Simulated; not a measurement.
We consider bcc Na, described by PBE (PAW).

A relaxed, unreconstructed slab of the (310) face has 10 atoms, two equal faces of 27.851 Å² each and an energy of -14863.3888 eV. A bulk cell of 10 atoms with the same orientation and in-plane k mesh has -14864.1698 eV. Energies are extrapolated to zero smearing.

Run with plane-wave cutoff 500 eV, 14×14×1 k mesh (along the axes of the cell as run), Fermi–Dirac smearing 0.1 eV, scalar-relativistic PAW data made under PBE.

Worked out: γ = (E_slab − N E_bulk per atom)/2A = [-14863.3888 − 10 × (-14864.1698/10)]/(2 × 27.851) = 0.0140 eV/Å². With 16.022 J/m² per eV/Å² this is 0.22 J/m², or 0.39 eV per surface cell and face.
